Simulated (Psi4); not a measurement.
**C2H2O2 (glyoxal) at BLYP/aug-cc-pVDZ**

Aim: the energy change on altering one bond length of C2H2O2 (glyoxal) at BLYP/aug-cc-pVDZ, from 2 runs. 

Program for the calculation: Psi4 1.11.

## Step 1: The system as given

C2H2O2 has 6 atoms, charge 0, and is taken as a singlet. SMILES: `O=CC=O`. Geometry: relaxed at PBE0-D4/def2-TZVP. This is one conformer, not always the lowest.

Bond lengths: O1–C2 1.197 Å, C2–C3 1.519 Å, C3–O4 1.197 Å, C2–H5 1.108 Å, C3–H6 1.108 Å. Angles: O1–C2–C3 121.5°, C2–C3–O4 121.5°, O1–C2–H5 123.7°, C3–C2–H5 114.8°, C2–C3–H6 114.8°, O4–C3–H6 123.7°.

## Step 2: Energy and forces at BLYP/aug-cc-pVDZ

The input, job.py:

```python
import psi4

psi4.set_memory(2200000000)
psi4.set_num_threads(1)
psi4.core.set_output_file('run.log', False)

mol = psi4.geometry("""
0 1
O      1.138970    -0.294510    -1.255700
C      0.523200     0.330160    -0.440590
C     -0.523400    -0.330110     0.440390
O     -1.136970     0.293940     1.257630
H      0.661710     1.415330    -0.264310
H     -0.663500    -1.414820     0.262570
symmetry c1
no_reorient
no_com
""")

psi4.set_options({
    'puream': True,
    'e_convergence': 1e-09,
    'd_convergence': 1e-08,
    'scf_type': 'pk',
    'dft_radial_points': 99,
    'dft_spherical_points': 590,
})

e = psi4.gradient('blyp/aug-cc-pVDZ')
print('gradient / Eh bohr^-1')
print(e.np.round(6))
```

Launch:

```sh
python job.py
```

run.log:

```text
[...]
  Running in c1 symmetry.
[...]
  Nuclear repulsion =  102.357929768459769
[...]
  Multiplicity = 1
[...]
  Nalpha       = 15
  Nbeta        = 15
[...]
    Number of basis functions: 110
[...]
   @RKS iter   1:  -227.55495716907652   -2.64465e-01   6.72195e-03 DIIS/ADIIS
[...]
   @RKS iter  11:  -227.81211854909748   -2.61480e-12   4.66974e-09 DIIS
[...]
    Orbital Energies [Eh]
    ---------------------
    Doubly Occupied:
       1A    -18.845517     2A    -18.845508     3A    -10.042222
       4A    -10.042143     5A     -1.012072     6A     -0.999828
       7A     -0.646352     8A     -0.545051     9A     -0.452705
      10A     -0.440827    11A     -0.416618    12A     -0.411408
      13A     -0.368962    14A     -0.284187    15A     -0.229120
[...]
  @RKS Final Energy:  -227.81211854909748
   => Energetics <=
    Nuclear Repulsion Energy =            102.3579297684597691
    One-Electron Energy =                -512.5738116028669538
    Two-Electron Energy =                 211.0483478184455635
    DFT Exchange-Correlation Energy =     -28.6445845331358626
    Empirical Dispersion Energy =           0.0000000000000000
    VV10 Nonlocal Energy =                  0.0000000000000000
    Total Energy =                       -227.8121185490974767
[...]
 Multipole Moments:
 ------------------------------------------------------------------------------------
     Multipole            Electronic (a.u.)      Nuclear  (a.u.)        Total (a.u.)
 ------------------------------------------------------------------------------------
 L = 1.  Multiply by 2.5417464519 to convert [e a0] to [Debye]
 Dipole X            :         -0.0261159            0.0245853           -0.0015306
 Dipole Y            :          0.0075147           -0.0070865            0.0004283
 Dipole Z            :         -0.0250999            0.0236216           -0.0014783
 Magnitude           :                                                    0.0021706
[...]
  -Total Gradient:
     Atom            X                  Y                   Z
    ------   -----------------  -----------------  -----------------
       1       -0.022500366865     0.020889220831     0.029223758281
       2        0.014064111599    -0.014901015800    -0.018783395173
       3       -0.013997510760     0.014879114075     0.018851337430
       4        0.022432500885    -0.020869641443    -0.029292347598
       5       -0.001289668073    -0.009890035731    -0.001593693018
       6        0.001290671454     0.009892431438     0.001594084278
[...]
```

Standard output:

```text
gradient / Eh bohr^-1
[[-0.0225    0.020889  0.029224]
 [ 0.014064 -0.014901 -0.018783]
 [-0.013998  0.014879  0.018851]
 [ 0.022433 -0.02087  -0.029292]
 [-0.00129  -0.00989  -0.001594]
 [ 0.001291  0.009892  0.001594]]
```

It took 17 s on 1 thread of AMD EPYC 9R45 (Zen 5), shared host; peak memory 0.87 GiB.

## Step 3: The distorted shape at the same level

The input, input.in:

```
memory 2200 MB

molecule mol {
  0 1
  O      1.83824432    -3.01737484    -2.77267798
  C      0.67460766    -1.83691962    -1.23234332
  C     -1.30317970    -3.08464909     0.43246760
  O     -2.46265896    -1.90536550     1.97682738
  H      1.25045067     2.67458608    -0.49947351
  H     -1.56793033    -5.13445391     0.09643650
  units bohr
  symmetry c1
  no_reorient
  no_com
}

set {
  basis aug-cc-pVDZ
  puream true
  e_convergence 1e-09
  d_convergence 1e-08
  scf_type pk
  dft_radial_points 99
  dft_spherical_points 590
}

result, w = gradient('blyp', return_wfn=True)
oeprop(w, 'QUADRUPOLE', 'DIPOLE', 'WIBERG_LOWDIN_INDICES')
```

Launch:

```sh
psi4 -i input.in -o input.out -n 1
```

input.out:

```text
[...]
  Running in c1 symmetry.
[...]
  Nuclear repulsion =   99.108714761094049
[...]
  Multiplicity = 1
[...]
  Nalpha       = 15
  Nbeta        = 15
[...]
    Number of basis functions: 110
[...]
   @RKS iter   1:  -227.16191083073738   -4.62120e-02   7.85933e-03 DIIS/ADIIS
[...]
   @RKS iter  15:  -227.68195092857079   -3.75167e-12   3.28072e-09 DIIS
[...]
    Orbital Energies [Eh]
    ---------------------
    Doubly Occupied:
       1A    -18.899037     2A    -18.872113     3A    -10.080153
       4A    -10.079156     5A     -1.045227     6A     -1.027295
       7A     -0.667489     8A     -0.534173     9A     -0.477176
      10A     -0.452070    11A     -0.440830    12A     -0.395435
      13A     -0.389320    14A     -0.288121    15A     -0.221700
[...]
  @RKS Final Energy:  -227.68195092857079
   => Energetics <=
    Nuclear Repulsion Energy =             99.1087147610940491
    One-Electron Energy =                -505.3848482645881859
    Two-Electron Energy =                 207.0272663727194242
    DFT Exchange-Correlation Energy =     -28.4330837977960904
    Empirical Dispersion Energy =           0.0000000000000000
    VV10 Nonlocal Energy =                  0.0000000000000000
    Total Energy =                       -227.6819509285707852
[...]
  -Total Gradient:
     Atom            X                  Y                   Z
    ------   -----------------  -----------------  -----------------
       1        0.003060077288    -0.012498879805    -0.006814886473
       2       -0.028853438191    -0.019330993718     0.023994821341
       3        0.006093456225    -0.002553199176    -0.007018883127
       4        0.015005169835    -0.007577806992    -0.017696178360
       5        0.005764277739     0.034454274637     0.004191990786
       6       -0.001069803999     0.007507067204     0.003342775929
[...]
 Multipole Moments:
 ------------------------------------------------------------------------------------
     Multipole            Electronic (a.u.)      Nuclear  (a.u.)        Total (a.u.)
 ------------------------------------------------------------------------------------
 L = 1.  Multiply by 2.5417464519 to convert [e a0] to [Debye]
 Dipole X            :          8.8559669           -9.0842290           -0.2282621
 Dipole Y            :         70.3359813          -71.3712028           -1.0352215
 Dipole Z            :         11.4969561          -11.5690961           -0.0721401
 Magnitude           :                                                    1.0625401
 L = 2.  Multiply by 1.3450342976 to convert [e a0^2] to [Debye ang]
 Quadrupole XX       :       -111.4388548           92.4929200          -18.9459348
 Quadrupole XY       :        -20.1213729           21.2435622            1.1221893
[...]
```

It took 20 s on 1 thread of AMD EPYC 9R45 (Zen 5), shared host; peak memory 0.87 GiB.

## Step 4: Summary of results

Level: BLYP/aug-cc-pVDZ.

| quantity | value |
| --- | --- |
| first shape: total energy | -227.81212 Eh |
| first shape: dipole moment | 0.01 D |
| first shape: HOMO energy | -6.23 eV |
| first shape: LUMO energy | -4.19 eV |
| first shape: HOMO–LUMO gap | 2.05 eV |
| first shape: largest force on an atom | 2.180 eV/Å |
| distorted shape: total energy | -227.68195 Eh |
| distorted shape: dipole moment | 2.70 D |
| distorted shape: HOMO energy | -6.03 eV |
| distorted shape: LUMO energy | -4.79 eV |
| distorted shape: HOMO–LUMO gap | 1.24 eV |
| distorted shape: largest force on an atom | 2.171 eV/Å |
| energy change with the C2–H5 bond stretched from 1.108 to 2.438 Å | 3.542 eV |

What this shows: One bond (distorted shape) is far stretched, which a spin-restricted single reference describes badly; a broken-symmetry solution may lie lower. With the C2–H5 bond stretched from 1.108 to 2.438 Å the energy rises by 3.54 eV (82 kcal/mol). The first shape isn't relaxed at this level, so the change isn't measured from a minimum. A restricted reference can't describe the breaking bond well at this length. The largest force (first shape) is 2.18 eV/Å: the shape isn't a stationary point for this species at this level. 
